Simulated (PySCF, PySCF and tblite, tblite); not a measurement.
**2H-Pyran, tetrahydro- (C₅H₁₀O): conformers and averaged spectra**

Aim: find the conformers of 2H-Pyran, tetrahydro- (C₅H₁₀O) (`C1CCOCC1`), weigh them, and average their properties.

Programs: PySCF 2.14.0 with density-fitted response routines of our own, and tblite 0.8.0. All values are computed, except where a source is named. Atoms count from 0 throughout.

## 1. The starting structure

16 atoms, charge 0, multiplicity 1; geometry from: MMFF94s geometry.

Bonds of the start (Å): C0–C1 1.51, C0–C5 1.54, C0–H6 1.10, C0–H7 1.09, C1–C2 1.52, C1–H8 1.10, C1–H9 1.11, C2–H10 1.10, C2–H11 1.08, C2–O3 1.44, C4–C5 1.53, C4–H12 1.10, C4–H13 1.11, C5–H14 1.09, C5–H15 1.11, O3–C4 1.42.

## 2. GFN2-xTB relaxation, conformer 1

The job: settings as JSON, then the geometry in Å.

```
{"job": {"xc": "GFN2-xTB", "basis": "xTB", "kind": "relax"}, "charge": 0, "multiplicity": 1}
C     -0.296400    -1.017800    -0.650700
C      0.973500    -0.941500     0.161300
C      1.418800     0.496600     0.380600
O      0.359900     1.268000     0.968600
C     -0.808800     1.304000     0.165400
C     -1.373100    -0.094300    -0.063700
H     -0.092300    -0.709600    -1.686500
H     -0.669600    -2.040500    -0.680600
H      1.780000    -1.518900    -0.317600
H      0.788700    -1.409000     1.153100
H      1.699800     0.966000    -0.571700
H      2.270900     0.535800     1.048500
H     -1.554400     1.929500     0.678600
H     -0.562100     1.791400    -0.797200
H     -2.247800    -0.046800    -0.714400
H     -1.694600    -0.504000     0.915100
```

On the command line:

```console
$ OMP_NUM_THREADS=1 python ens_run.py task.json out
```

The driver reads the study from task.json and runs its stages one after another.

The program printed:

```text
step      E/eV     max force
  0    -540.86059    1.093
  1    -540.89399    0.342
  2    -540.89972    0.287
  3    -540.91050    0.233
  4    -540.91410    0.177
  5    -540.91646    0.104
  6    -540.91771    0.076
  7    -540.91863    0.068
  8    -540.91909    0.049
  9    -540.91942    0.047
 10    -540.91978    0.052
 11    -540.92026    0.056
 12    -540.92081    0.063
 13    -540.92133    0.067
 14    -540.92172    0.057
 15    -540.92201    0.041
 16    -540.92227    0.034
 17    -540.92227    0.034
 18    -540.92240    0.030
 19    -540.92264    0.024
 20    -540.92274    0.031
 21    -540.92294    0.033
 22    -540.92304    0.026
 23    -540.92312    0.022
 24    -540.92318    0.018
 25    -540.92326    0.022
 26    -540.92333    0.022
 27    -540.92339    0.025
 28    -540.92347    0.023
 29    -540.92357    0.023
 30    -540.92366    0.024
 31    -540.92373    0.019
 32    -540.92378    0.017
 33    -540.92382    0.019
 34    -540.92387    0.014
 35    -540.92389    0.009
 36    -540.92390    0.007
 37    -540.92391    0.005
 38    -540.92391    0.004
```

Gain 0.063 eV; displacement 0.05 Å root mean square.

## 3. DFT optimisation, start 1: PBE0-D3(BJ)/def2-SVP

The job: settings as JSON, then the geometry in Å.

```
{"job": {"kind": "geom", "xc": "PBE0", "basis": "def2-SVP", "d3": "d3bj", "grid": 1, "maxiter": 40}, "charge": 0, "multiplicity": 1}
C     -0.300062    -1.005310    -0.674148
C      0.960965    -0.956916     0.186563
C      1.390379     0.498866     0.375324
O      0.370030     1.278230     0.956055
C     -0.793100     1.292643     0.160675
C     -1.365092    -0.111181    -0.042178
H     -0.069611    -0.643590    -1.679845
H     -0.664587    -2.030763    -0.758688
H      1.771872    -1.519773    -0.277699
H      0.750469    -1.392887     1.165044
H      1.676056     0.927221    -0.599718
H      2.241791     0.571862     1.055447
H     -1.503419     1.933576     0.687250
H     -0.567178     1.742578    -0.820250
H     -2.252786    -0.056306    -0.673646
H     -1.653326    -0.519306     0.928405
```

The program printed:

```text
step      E/eV     max force
  0     -7381.51214   0.7954
  1     -7381.54401   0.1487
  2     -7381.54504   0.0082
```

Wall time 19 s (1 thread of Arm Neoverse V1, shared host); peak memory 0.57 GiB.

Gain 0.033 eV; displacement 0.03 Å root mean square.

## 4. Shieldings, conformer 1: WP04/pcSseg-1 in chloroform

The job: settings as JSON, then the geometry in Å.

```
{"job": {"xc": "WP04", "basis": "pcSseg-1", "solvent": "chloroform", "kind": "nmr", "pop": true}, "charge": 0, "multiplicity": 1}
C     -0.305029    -1.014184    -0.656174
C      0.971207    -0.949757     0.177093
C      1.390690     0.498235     0.383890
O      0.363968     1.262407     0.960536
C     -0.795166     1.292845     0.169013
C     -1.366722    -0.099860    -0.052822
H     -0.082610    -0.681249    -1.686705
H     -0.673592    -2.049459    -0.734962
H      1.789752    -1.513077    -0.300387
H      0.793675    -1.408805     1.164822
H      1.691710     0.940104    -0.591218
H      2.256330     0.571302     1.059412
H     -1.515490     1.942620     0.688561
H     -0.572046     1.762932    -0.813795
H     -2.258282    -0.041192    -0.698576
H     -1.695995    -0.503919     0.919902
```

The program printed:

```text
coarse grid: 12720 points
cycle   1  E = -278.1278647850  dE =  5.519e-01  |g| = 8.948e-01  |ddm| = 3.487e+00
cycle   2  E = -277.9167694059  dE =  2.111e-01  |g| = 1.364e+00  |ddm| = 1.977e+00
cycle   3  E = -278.2834681384  dE = -3.667e-01  |g| = 1.501e-01  |ddm| = 1.453e+00
cycle   4  E = -278.2869719161  dE = -3.504e-03  |g| = 6.475e-02  |ddm| = 1.367e-01
cycle   5  E = -278.2879159799  dE = -9.441e-04  |g| = 1.267e-02  |ddm| = 5.493e-02
cycle   6  E = -278.2879488216  dE = -3.284e-05  |g| = 1.234e-03  |ddm| = 1.055e-02
cycle   7  E = -278.2879490601  dE = -2.385e-07  |g| = 6.350e-04  |ddm| = 1.179e-03
final grid: 120968 points
cycle   8  E = -278.3597358530  dE = -7.119e-05  |g| = 1.001e-02  |ddm| = 3.994e-02
cycle   9  E = -278.3597089960  dE =  2.686e-05  |g| = 1.552e-02  |ddm| = 1.621e-02
cycle  10  E = -278.3597568935  dE = -4.790e-05  |g| = 1.311e-03  |ddm| = 9.967e-03
cycle  11  E = -278.3597572162  dE = -3.227e-07  |g| = 3.558e-04  |ddm| = 1.325e-03
cycle  12  E = -278.3597572420  dE = -2.582e-08  |g| = 5.936e-05  |ddm| = 3.378e-04
cycle  13  E = -278.3597572427  dE = -6.762e-10  |g| = 1.593e-05  |ddm| = 5.623e-05
converged SCF energy = -278.3597572427

GIAO shielding tensors (ppm)
atom      isotropic    diamagn.    paramagn.     s11        s22        s33       span
  0 C      145.305     249.212    -103.907    139.616    146.792    149.506      9.890
  1 C      142.923     250.321    -107.399    134.747    144.633    149.388     14.640
  2 C      101.931     246.319    -144.389     77.815     87.261    140.717     62.902
  3 O      276.836     399.801    -122.966    241.517    280.298    308.691     67.174
  4 C      101.921     246.312    -144.391     77.798     87.248    140.717     62.919
  5 C      142.926     250.327    -107.401    134.738    144.636    149.404     14.666
  6 H       30.264      31.950      -1.686     27.254     28.328     35.209      7.955
  7 H       29.989      29.965       0.024     25.949     27.772     36.246     10.297
  8 H       30.370      29.845       0.526     26.676     27.975     36.461      9.785
  9 H       30.095      31.313      -1.218     26.934     28.205     35.146      8.212
 10 H       28.366      30.742      -2.375     24.065     27.855     33.179      9.115
 11 H       27.946      28.632      -0.685     23.792     27.057     32.990      9.198
 12 H       27.946      28.629      -0.682     23.791     27.059     32.989      9.198
 13 H       28.366      30.739      -2.373     24.063     27.856     33.179      9.116
 14 H       30.370      29.841       0.529     26.676     27.974     36.460      9.784
 15 H       30.095      31.311      -1.216     26.934     28.204     35.146      8.212
```

Wall time 20 s (1 thread of Arm Neoverse V1, shared host); peak memory 0.92 GiB.

In short: HOMO -8.32 eV, LUMO 0.11 eV; dipole 1.83 D.

Orbitals, density, ELF and potential are computed afterwards from the orbital file.

Frontier orbitals at WP04/pcSseg-1, with the share of their density that lies nearest to each atom:

| orbital | energy (eV) | lies on |
| --- | --- | --- |
| HOMO | -8.32 | O3 58 %; C1, C5 about 7 % each |
| LUMO | 0.11 | H7, H8, H14 about 11 % each; H6, H11, H12 about 8 % each; 4 H atoms about 6 % each |

ELF in a plane through or near 8 of the atoms.

Ten even steps from '0' (0.00) to '9' (1.00):
```
0000000000000000000000000000
0000000000000000000000000000
0000000000000000000000000000
0000000000000110000000000000
0000000210003553000110000000
0000059995106886014999500000
0000399998437887358999930000
0000289997338778328999720000
0000013675325555134763100000
0000000138994004998310000000
0000024553134225313554200000
0000489993338778422999840000
0000489996467557646999840000
0000035641017987101466300000
0000000000039999300000000000
0000000000049999400000000000
0000000000017997100000000000
0000000000000000000000000000
0000000000000000000000000000
0000000000000000000000000000
```
The map spans 9.5 Å across and 9.8 Å up, centred on the molecule. Atoms in the plane (x, y in Å): C1 (1.2, -0.5), C2 (1.2, 1.0), O3 (0.0, 1.5), C4 (-1.2, 1.0), C5 (-1.2, -0.5), H7 (0.0, -2.3), H11 (2.0, 1.5), H12 (-2.0, 1.5).

On the surface of density 0.002 e/bohr³ the electrostatic potential runs from -1.85 V near O3 to 0.65 V near H14.

## 5. Single-point energy, conformer 1: CAM-B3LYP/def2-TZVP in chloroform

The job, as its differences from that of step 4:

```diff
@@ -1,2 +1,2 @@
-{"job": {"xc": "WP04", "basis": "pcSseg-1", "solvent": "chloroform", "kind": "nmr", "pop": true}, "charge": 0, "multiplicity": 1}
+{"job": {"xc": "CAM-B3LYP", "basis": "def2-TZVP", "solvent": "chloroform", "kind": "sp"}, "charge": 0, "multiplicity": 1}
 C     -0.305029    -1.014184    -0.656174
```

The program printed:

```text
coarse grid: 12720 points
cycle   1  E = -271.6729818191  dE =  8.592e-01  |g| = 5.952e-01  |ddm| = 2.735e+00
cycle   2  E = -271.6499210677  dE =  2.306e-02  |g| = 7.324e-01  |ddm| = 1.106e+00
cycle   3  E = -271.7386885343  dE = -8.877e-02  |g| = 5.983e-02  |ddm| = 6.987e-01
cycle   4  E = -271.7392381306  dE = -5.496e-04  |g| = 2.599e-02  |ddm| = 5.303e-02
cycle   5  E = -271.7393881859  dE = -1.501e-04  |g| = 6.130e-03  |ddm| = 2.206e-02
cycle   6  E = -271.7393965542  dE = -8.368e-06  |g| = 7.645e-04  |ddm| = 5.944e-03
final grid: 120968 points
cycle   7  E = -271.7348553786  dE = -5.870e-05  |g| = 4.842e-03  |ddm| = 5.617e-02
cycle   8  E = -271.7348555224  dE = -1.438e-07  |g| = 4.964e-03  |ddm| = 9.777e-03
cycle   9  E = -271.7348605841  dE = -5.062e-06  |g| = 5.559e-04  |ddm| = 3.019e-03
cycle  10  E = -271.7348606194  dE = -3.528e-08  |g| = 3.176e-04  |ddm| = 8.244e-04
cycle  11  E = -271.7348606379  dE = -1.854e-08  |g| = 4.174e-05  |ddm| = 4.194e-04
cycle  12  E = -271.7348606383  dE = -3.960e-10  |g| = 6.117e-06  |ddm| = 8.146e-05
converged SCF energy = -271.7348606383
```

Wall time 17 s (1 thread of Arm Neoverse V1, shared host); peak memory 1.1 GiB.

In short: HOMO -8.59 eV, LUMO 2.19 eV; dipole 1.79 D.

## 6. Couplings, conformer 1: B3LYP/pcSseg-1+pcJ-1

The job, as its differences from that of step 5:

```diff
@@ -1,2 +1,2 @@
-{"job": {"xc": "CAM-B3LYP", "basis": "def2-TZVP", "solvent": "chloroform", "kind": "sp"}, "charge": 0, "multiplicity": 1}
+{"job": {"xc": "B3LYP", "basis": {"default": "pcSseg-1", "H": "pcJ-1"}, "nuclei": ["H", "F", "P", "Si", "B"], "kind": "j"}, "charge": 0, "multiplicity": 1}
 C     -0.305029    -1.014184    -0.656174
```

The program printed:

```text
coarse grid: 12720 points
cycle   1  E = -271.6131100379  dE =  6.250e-01  |g| = 6.411e-01  |ddm| = 2.986e+00
cycle   2  E = -271.5096843439  dE =  1.034e-01  |g| = 9.808e-01  |ddm| = 1.616e+00
cycle   3  E = -271.6957621636  dE = -1.861e-01  |g| = 1.015e-01  |ddm| = 1.142e+00
cycle   4  E = -271.6973675536  dE = -1.605e-03  |g| = 4.381e-02  |ddm| = 1.016e-01
cycle   5  E = -271.6977944116  dE = -4.269e-04  |g| = 1.014e-02  |ddm| = 4.145e-02
cycle   6  E = -271.6978155920  dE = -2.118e-05  |g| = 1.348e-03  |ddm| = 9.546e-03
cycle   7  E = -271.6978159785  dE = -3.866e-07  |g| = 4.124e-04  |ddm| = 1.287e-03
final grid: 120968 points
cycle   8  E = -271.7585452868  dE = -5.183e-05  |g| = 6.246e-03  |ddm| = 3.185e-02
cycle   9  E = -271.7585367724  dE =  8.514e-06  |g| = 9.054e-03  |ddm| = 1.042e-02
cycle  10  E = -271.7585537342  dE = -1.696e-05  |g| = 8.142e-04  |ddm| = 6.409e-03
cycle  11  E = -271.7585538439  dE = -1.098e-07  |g| = 3.266e-04  |ddm| = 1.070e-03
cycle  12  E = -271.7585538654  dE = -2.149e-08  |g| = 5.733e-05  |ddm| = 3.472e-04
cycle  13  E = -271.7585538661  dE = -6.546e-10  |g| = 1.019e-05  |ddm| = 6.102e-05
converged SCF energy = -271.7585538661

Indirect spin-spin couplings (Hz)
  i      j    bonds     total        FC       PSO       DSO        SD
  6 H    7 H    2    -14.657   -14.642     1.892    -1.907         -
  6 H    8 H    3      4.423     4.461     0.076    -0.114         -
  6 H    9 H    3     14.130    14.518     2.257    -2.645         -
  6 H   10 H    4     -0.161    -0.338    -1.178     1.355         -
  6 H   11 H    4     -0.601    -0.337     1.310    -1.575         -
  6 H   12 H    4     -0.600    -0.335     1.310    -1.575         -
  6 H   13 H    4     -0.160    -0.337    -1.179     1.356         -
  6 H   14 H    3      4.428     4.466     0.076    -0.114         -
  6 H   15 H    3     14.133    14.520     2.257    -2.645         -
  7 H    8 H    3      3.048     3.172     0.387    -0.511         -
  7 H    9 H    3      4.375     4.427     0.108    -0.160         -
  7 H   10 H    4     -0.732    -0.504     1.310    -1.538         -
  7 H   11 H    4      1.706     1.942     1.518    -1.754         -
  7 H   12 H    4      1.709     1.945     1.519    -1.755         -
  7 H   13 H    4     -0.731    -0.502     1.310    -1.538         -
  7 H   14 H    3      3.044     3.168     0.388    -0.512         -
  7 H   15 H    3      4.377     4.429     0.108    -0.160         -
  8 H    9 H    2    -14.637   -14.633     1.944    -1.948         -
  8 H   10 H    3      2.434     2.442     0.071    -0.079         -
  8 H   11 H    3      1.771     1.857     0.324    -0.410         -
  8 H   12 H    5      0.570     0.878     1.565    -1.874         -
  8 H   13 H    5     -0.244    -0.038     0.912    -1.118         -
  8 H   14 H    4      1.458     1.690     1.504    -1.736         -
  8 H   15 H    4     -0.657    -0.423     1.327    -1.560         -
  9 H   10 H    3     13.075    13.496     2.236    -2.656         -
  9 H   11 H    3      5.134     5.171     0.045    -0.082         -
  9 H   13 H    5     -0.333    -0.035     1.380    -1.678         -
  9 H   14 H    4     -0.657    -0.423     1.327    -1.560         -
 10 H   11 H    2    -12.956   -12.848     1.706    -1.814         -
 10 H   12 H    4     -0.756    -0.440     1.464    -1.780         -
 10 H   13 H    4      0.240    -0.004    -1.507     1.751         -
 10 H   14 H    5     -0.244    -0.038     0.912    -1.118         -
 10 H   15 H    5     -0.333    -0.035     1.380    -1.678         -
 11 H   12 H    4      0.156     0.460     1.749    -2.054         -
 11 H   13 H    4     -0.757    -0.441     1.464    -1.781         -
 11 H   14 H    5      0.571     0.879     1.565    -1.874         -
 12 H   13 H    2    -12.958   -12.850     1.706    -1.815         -
 12 H   14 H    3      1.769     1.855     0.324    -0.410         -
 12 H   15 H    3      5.135     5.172     0.045    -0.082         -
 13 H   14 H    3      2.437     2.446     0.071    -0.079         -
 13 H   15 H    3     13.077    13.498     2.236    -2.656         -
 14 H   15 H    2    -14.640   -14.636     1.944    -1.948         -
```

Run time: 22 s. Hardware: 1 thread of Arm Neoverse V1, shared host; peak memory 0.98 GiB.

In short: HOMO -6.90 eV, LUMO 1.17 eV; dipole 1.42 D.

[end of part 1 of 2]
